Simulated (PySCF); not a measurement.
**The potential of point charges around methyl propionate**

Species: methyl propionate (`CCC(=O)OC`). Coordinates (GFN2-xTB, Å) and charges (e) from the PBE0/pcSseg-1 density (PySCF):

| atom | x | y | z | Mulliken | IAO | Hirshfeld | ESP-fitted |
| --- | --- | --- | --- | --- | --- | --- | --- |
| C1 | -2.237 | 0.213 | -0.598 | -0.2583 | -0.4176 | -0.1192 | -0.2146 |
| C2 | -1.076 | -0.531 | 0.046 | -0.2885 | -0.3079 | -0.0737 | -0.1168 |
| C3 | 0.246 | 0.155 | -0.212 | +0.4454 | +0.5211 | +0.2170 | +0.8471 |
| O4 | 0.408 | 1.163 | -0.843 | -0.4116 | -0.4654 | -0.2531 | -0.5687 |
| O5 | 1.249 | -0.523 | 0.369 | -0.4724 | -0.3471 | -0.1072 | -0.4639 |
| C6 | 2.551 | 0.021 | 0.203 | -0.0314 | -0.2142 | -0.0377 | -0.1008 |
| H7 | -2.093 | 0.278 | -1.673 | +0.1227 | +0.1505 | +0.0411 | +0.0578 |
| H8 | -2.299 | 1.225 | -0.206 | +0.1226 | +0.1504 | +0.0411 | +0.0579 |
| H9 | -3.174 | -0.301 | -0.397 | +0.1150 | +0.1429 | +0.0431 | +0.0768 |
| H10 | -1.003 | -1.550 | -0.339 | +0.1484 | +0.1621 | +0.0504 | +0.0490 |
| H11 | -1.208 | -0.602 | 1.128 | +0.1483 | +0.1620 | +0.0504 | +0.0496 |
| H12 | 3.229 | -0.647 | 0.728 | +0.1259 | +0.1617 | +0.0546 | +0.1281 |
| H13 | 2.598 | 1.027 | 0.625 | +0.1169 | +0.1507 | +0.0466 | +0.0995 |
| H14 | 2.808 | 0.072 | -0.857 | +0.1170 | +0.1508 | +0.0466 | +0.0990 |

Points outside the species (Å): A (2.3, -4.5, -1.5); B (7.8, -6.2, 0.8); C (1.3, 0.8, -4.8); D (0.8, -2.2, 3.3); E (-0.5, 1.7, 5.8).

Question: Find the potential V = 14.3996 V·Å × Σ q/r of each set of charges at these points.

Answer: In volts:

```tsv
point	nearest atom	distance (Å)	Mulliken	IAO	Hirshfeld	ESP-fitted
A	O5	4.52	-0.069	+0.016	+0.052	+0.033
B	H12	7.19	+0.023	+0.048	+0.035	+0.042
C	O4	4.07	-0.241	-0.264	-0.158	-0.210
D	H11	3.36	-0.201	-0.029	+0.076	-0.027
E	H11	5.26	-0.027	+0.003	+0.016	+0.028
```

Question: How far are the other sets from the ESP-fitted one at these points?

Answer: Root-mean-square difference: IAO 0.028 V, Hirshfeld 0.053 V, Mulliken 0.095 V. The ESP scheme fits charges at the nuclei, held to the total charge, to the electrostatic potential on points at 1.4 to 2.0 times the van der Waals radii.

Question: What energy would a point charge of +3 e have at C in the field of the ESP charges, leaving out polarisation?

Answer: -0.629 eV = -60.7 kJ/mol, an attraction.

One conformer (not necessarily the lowest) at the GFN2-xTB geometry, without solvent, vibrations or thermal averaging.

The run behind these numbers computed NMR shieldings as well. Hardware: one thread of an x86-64 server, no GPU, on a shared host. Cost: 18 s wall.

Shape of the structure used: `[CH3:1][CH2:2][C:3](=[O:4])[O:5][CH3:6]`: C1–C2–C3–O4 0°, C2–C3–O5–C6 180°.
